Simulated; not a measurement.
Ideal-gas functions of CH2ClNO (`N=C(O)Cl`) at 400 K and 1 bar, from a frequency run at PBE0-D4/def2-TZVP.

Molar mass 79.49 g/mol, point group Cs (symmetry number 1), electronic degeneracy 1, moments of inertia 43.691, 97.649, 141.34 u Å². Harmonic wavenumbers (cm⁻¹, unscaled): 404, 481, 516, 666, 704, 815, 1073, 1217, 1371, 1769, 3597, 3783.

Use S(trans) = R[1.5 ln M + 2.5 ln T − 1.1517]; rotational temperatures θ = 24.2544 K / I; S(rot) = R[ln(√π/σ · √(T³/θAθBθC)) + 1.5]; for each mode x = 1.438777 ν̃/T, S = R[x/(eˣ − 1) − ln(1 − e⁻ˣ)] and H = RT x/(eˣ − 1); 1 cm⁻¹ = 0.0119627 kJ/mol; R = 8.31446 J/(mol·K).

Question: By hand: the entropy, in J/(mol·K).

Answer: Translation 169.5. Rotation: θ = 0.5551, 0.2484, 0.1716 K, giving 107.5. Vibration, mode by mode: 5.90, 4.72, 4.27, 2.79, 2.51, 1.83, 0.87, 0.57, 0.36, 0.11, 0.00, 0.00, in all 23.9. Electronic 0.0. Sum 300.9 J/(mol·K).

Question: By hand: H − E and G − E in kJ/mol, counted from the electronic energy.

Answer: Zero-point energy ½ × 16396 × 0.0119627 = 98.1; thermal vibration 6.6; translation, rotation and pV give 4 RT = 13.3. H − E = 118.0 kJ/mol, and G − E = 118.0 − 400 × 300.9/1000 = -2.4 kJ/mol.

Vibration gives 8 % of the entropy. The sum counts one conformer and one mirror image; others add a mixing term.

Wall times of runs on this molecule (6 atoms): PBE0-D4/def2-TZVP relaxation, 20 s; PBE0-D4/def2-TZVP vibrational analysis, 58 s. They ran on 2 threads of Arm Neoverse V1. The hosts were shared, and the program was a development build.
